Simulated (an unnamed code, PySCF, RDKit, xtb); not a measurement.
# CHOS−: a search for the lowest isomer, part 2 of 2

Given the formula CHOS− (charge -1) and nothing else, which arrangement of the atoms is the most stable in the gas at 298.15 K, and what are its properties?

xtb, the unnamed code and PySCF; isolated molecules.

## (13) Electronic excitations (TD-CAM-B3LYP/def2-SVPD)

An in-house driver calls PySCF's response routines at TD-CAM-B3LYP/def2-SVPD; it has no typed input.

Standard output:

```text
coarse grid: 4416 points
cycle   1  E = -511.7429591575  dE =  2.642e-01  |g| = 7.919e-01  |ddm| = 2.393e+00
cycle   2  E = -511.5500468937  dE =  1.929e-01  |g| = 1.330e+00  |ddm| = 1.593e+00
cycle   3  E = -511.8795547429  dE = -3.295e-01  |g| = 1.343e-01  |ddm| = 9.618e-01
cycle   4  E = -511.8843116159  dE = -4.757e-03  |g| = 4.759e-02  |ddm| = 2.220e-01
cycle   5  E = -511.8848556428  dE = -5.440e-04  |g| = 1.445e-02  |ddm| = 6.294e-02
cycle   6  E = -511.8849136810  dE = -5.804e-05  |g| = 3.414e-03  |ddm| = 2.317e-02
cycle   7  E = -511.8849180816  dE = -4.401e-06  |g| = 5.982e-04  |ddm| = 9.916e-03
final grid: 39536 points
cycle   8  E = -511.9461907814  dE = -5.081e-06  |g| = 1.489e-03  |ddm| = 1.824e-02
cycle   9  E = -511.9461903669  dE =  4.145e-07  |g| = 2.199e-03  |ddm| = 2.901e-03
cycle  10  E = -511.9461912414  dE = -8.745e-07  |g| = 1.928e-04  |ddm| = 1.501e-03
cycle  11  E = -511.9461912501  dE = -8.625e-09  |g| = 1.115e-04  |ddm| = 3.394e-04
cycle  12  E = -511.9461912539  dE = -3.865e-09  |g| = 2.172e-05  |ddm| = 1.861e-04
cycle  13  E = -511.9461912542  dE = -2.785e-10  |g| = 6.816e-06  |ddm| = 5.039e-05
converged SCF energy = -511.9461912542

Static polarisability (au): isotropic 53.722, principal 41.362 51.481 68.323

Singlet excitations
state   eV       nm        f      main configurations
  1   4.1113    301.6   0.00031   H->L+1 0.94
  2   4.5906    270.1   0.00012   H-2->L+1 0.90, H-2->L+4 0.09
  3   4.8145    257.5   0.00961   H->L 0.94
  4   5.0842    243.9   0.08371   H->L+2 0.87
  5   5.3235    232.9   0.00281   H-1->L 0.96
  6   5.3274    232.7   0.16947   H-1->L+1 0.90
  7   5.6131    220.9   0.07663   H-1->L+2 0.91
  8   5.7875    214.2   0.00070   H->L+4 0.94

Triplet excitations (Tamm-Dancoff, eV): 3.8404 3.8989 4.1204
```

The roots found:

| excited state | energy (eV) | strength |
| --- | --- | --- |
| 1 | 4.111 | 0.0003 |
| 2 | 4.591 | 0.0001 |
| 3 | 4.814 | 0.0096 |
| 4 | 5.084 | 0.0837 |
| 5 | 5.324 | 0.0028 |
| 6 | 5.327 | 0.1695 |
| 7 | 5.613 | 0.0766 |
| 8 | 5.787 | 0.0007 |

## (14) NMR shieldings (GIAO PBE0/pcSseg-1)

An in-house driver calls PySCF's response routines at GIAO PBE0/pcSseg-1; it has no typed input.

Standard output:

```text
coarse grid: 4416 points
cycle   1  E = -511.7219905299  dE =  3.045e-01  |g| = 7.710e-01  |ddm| = 1.922e+00
cycle   2  E = -511.3927981668  dE =  3.292e-01  |g| = 1.523e+00  |ddm| = 2.180e+00
cycle   3  E = -511.8329793945  dE = -4.402e-01  |g| = 2.064e-01  |ddm| = 1.653e+00
cycle   4  E = -511.8436026806  dE = -1.062e-02  |g| = 8.029e-02  |ddm| = 3.369e-01
cycle   5  E = -511.8450098267  dE = -1.407e-03  |g| = 2.914e-02  |ddm| = 1.056e-01
cycle   6  E = -511.8452256110  dE = -2.158e-04  |g| = 5.482e-03  |ddm| = 3.132e-02
cycle   7  E = -511.8452338668  dE = -8.256e-06  |g| = 5.999e-04  |ddm| = 7.735e-03
final grid: 39536 points
cycle   8  E = -511.8757215079  dE =  1.494e-06  |g| = 9.443e-03  |ddm| = 1.416e-02
cycle   9  E = -511.8756858820  dE =  3.563e-05  |g| = 1.685e-02  |ddm| = 1.533e-02
cycle  10  E = -511.8757366667  dE = -5.078e-05  |g| = 1.685e-03  |ddm| = 1.062e-02
cycle  11  E = -511.8757373128  dE = -6.461e-07  |g| = 3.449e-04  |ddm| = 2.001e-03
cycle  12  E = -511.8757373468  dE = -3.408e-08  |g| = 5.240e-05  |ddm| = 4.381e-04
cycle  13  E = -511.8757373475  dE = -6.395e-10  |g| = 7.700e-06  |ddm| = 5.514e-05
converged SCF energy = -511.8757373475

GIAO shielding tensors (ppm)
atom      isotropic    diamagn.    paramagn.     s11        s22        s33       span
  0 C      -22.359     246.127    -268.485   -146.373     -3.295     82.592    228.965
  1 O     -256.843     402.623    -659.466   -686.325   -370.718    286.514    972.839
  2 S      295.391    1058.679    -763.288   -103.914    414.123    575.964    679.878
  3 H       20.293      28.123      -7.831     15.101     17.162     28.616     13.515
```

Isotropic shieldings, averaged over atoms that the bond graph makes equivalent (absolute, not shifts):

| atoms | shielding (ppm) |
| --- | --- |
| C1 | -22.4 |
| O2 | -256.8 |
| S3 | 295.4 |
| H4 | 20.29 |

## (15) One electron fewer at the same geometry (PBE0/def2-TZVPD)

Input file input.yaml:

```yaml
crystal:
  periodic: [false, false, false]
  atoms:
    - {symbol: C, position_ang: [-1.176895, 1.136836, -0.379779]}
    - {symbol: O, position_ang: [-0.788435, 2.165451, 0.163196]}
    - {symbol: S, position_ang: [-1.198928, -0.467295, 0.217051]}
    - {symbol: H, position_ang: [-1.582361, 1.223405, -1.417596]}
basis:
  gaussian:
    orbitals: def2-TZVPD
magnetization:
  spin_polarized: true
  initial_magnetization: 1
hamiltonian:
  xc: pbe0
```

Run with:

```
$ dft run input.yaml --threads 2 --pin off --max-ram 4350MiB --events-out events.jsonl --progress --plain --runs-dir runs
```

Standard output:

```text
Warning: RAYON_NUM_THREADS=2 ignored (pool sized by the plan → 2); use --threads N
[... 2 set-up lines as earlier in the session ...]
  parameter a = 0.25
  parameter kappa = 0.804
  parameter beta = 0.06672455060314922
  exchange = (1 - a)*pbe_x(kappa = kappa, mu = beta*pi^2/3) + a*exact_x
  correlation = pbe_c(beta = beta)
724 factors; their error is unknown
mean field evaluation 1: about -13921.9270 eV, gradient 3.9e1 eV
mean field evaluation 2: about -13860.0889 eV, gradient 1.1e2 eV
mean field evaluation 4: about -13927.9667 eV, gradient 1.1e1 eV
mean field evaluation 8: about -13928.4609 eV, gradient 2.0e-1 eV
mean field evaluation 16: about -13928.4612 eV, gradient 4.0e-4 eV
mean field evaluation 32: about -13927.2137 eV, gradient 1.2e1 eV
mean field -13928.46119715 eV, -511.8615079454 hartree, gradient 1.8e-5 eV, S^2 0.756204; 3 other end points of the search recorded, 0 dependent functions left out
reference -13928.46123580 eV, -511.8615093657 hartree; 16, 15 occupied and 116, 117 virtual orbitals, 724 factors
Total energy: -13928.46123580 eV, -511.8615093657 hartree
```

Run time: 4.5 s. Hardware: 2 threads of Arm Neoverse V1, shared host.

Difference from the parent: 2.99 eV.

## (16) The triplet at the same geometry (PBE0/def2-TZVPD)

Changes to input.yaml since step 15:

```diff
@@ -10,6 +10,7 @@
     orbitals: def2-TZVPD
+total_charge: -1
 magnetization:
   spin_polarized: true
-  initial_magnetization: 1
+  initial_magnetization: 2
 hamiltonian:
-  xc: pbe0
+  xc: {name: PBE0}
```

Run with:

```
$ dft run input.yaml --threads 2 --pin off --max-ram 4350MiB --events-out events.jsonl --progress --plain --runs-dir runs
```

Standard output (excerpt; [...] marks lines left out):

```text
Warning: RAYON_NUM_THREADS=2 ignored (pool sized by the plan → 2); use --threads N
[... 2 set-up lines as earlier in the session ...]
[...]
724 factors; their error is unknown
[...]
a density is far from that of the atoms, so the factors are made again for it
874 factors; integrals over basis functions are off by at most 1.1e-3 eV
[...]
mean field -13927.76197634 eV, -511.8358120543 hartree, gradient 4.0e-6 eV, S^2 2.008071; 0 other end points of the search recorded, 0 dependent functions left out
reference -13927.76201024 eV, -511.8358133001 hartree; 17, 15 occupied and 115, 117 virtual orbitals, 874 factors
Total energy: -13927.76201024 eV, -511.8358133001 hartree
```

It took 32 s on 2 threads of Arm Neoverse V1, shared host.

It lies 3.69 eV above the singlet.

## (17) Stability of the closed-shell solution (PBE0/def2-SVP)

Input file job.py:

```python
# O=C[S-]
from pyscf import gto, dft

mol = gto.Mole()
mol.atom = [
    ('C', (-1.176895, 1.136836, -0.379779)),
    ('O', (-0.788435, 2.165451, 0.163196)),
    ('S', (-1.198928, -0.467295, 0.217051)),
    ('H', (-1.582361, 1.223405, -1.417596)),
]
mol.charge = -1
mol.verbose = 3
mol.basis = 'def2-svp'
mol.max_memory = 3100
mol.build()

myscf = dft.RKS(mol)
myscf.xc = 'pbe0'
myscf = myscf.density_fit(auxbasis='def2-universal-jkfit')
myscf.max_cycle = 100
myscf.grids.level = 3
myscf.kernel()
if not myscf.converged:
    myscf = myscf.newton().run(myscf.mo_coeff, myscf.mo_occ)

energy = myscf.e_tot
print('E = %.10f Eh' % energy)
mo_i, mo_e, stable_i, stable_e = myscf.stability(internal=True, external=True, return_status=True)
print('stable: internal', stable_i, 'external', stable_e)
```

Run with:

```
$ OMP_NUM_THREADS=2 python job.py
```

Standard output:

```text
converged SCF energy = -511.679649416999
E = -511.6796494170 Eh
<class 'pyscf.df.df_jk.DFRKS'> wavefunction is stable in the internal stability analysis
<class 'pyscf.df.df_jk.DFRKS'> wavefunction is stable in the real -> complex stability analysis
<class 'pyscf.df.df_jk.DFRKS'> wavefunction is stable in the RHF/RKS -> UHF/UKS stability analysis
stable: internal True external True
```

## (18) What came out

What follows sums up all 2 parts.

| quantity | value |
| --- | --- |
| lowest structure found | O=C[S-], singlet, Cs |
| funnel | 26 starts, 13 minima at GFN2-xTB, 7 screening runs, 3 relaxed, 1 ranked |
| harmonic wavenumbers, lowest and highest (PBE0-D4/def2-TZVPD) | 504 and 2786 cm⁻¹ |
| rotational constants, same geometry | 2.933, 0.2071, 0.1934 cm⁻¹ |
| HOMO energy (PBE0/def2-TZVPD) | -0.84 eV |
| LUMO energy (PBE0/def2-TZVPD) | 4.03 eV |
| HOMO–LUMO gap (to an unbound level, set by the basis) (PBE0/def2-TZVPD) | 4.87 eV |
| lowest excitation (TD-CAM-B3LYP/def2-SVPD) | 4.11 eV (f = 0.000) |
| strongest of the states computed, same level | 5.33 eV (f = 0.169) |
| lowest triplet excitation, same level, Tamm-Dancoff | 3.84 eV |
| vertical detachment energy | 2.99 eV |
| vertical triplet less singlet | +3.69 eV |

In words: The search ends on `O=C[S-]`. Only this structure reached the final ranking, so no rival was compared at the last level. In an anion, excitations above the detachment energy lie in the continuum and hang on the basis, so they needn't be bound states. Lowest found is not proven lowest: the search is finite, and each finalist counts with one conformer.
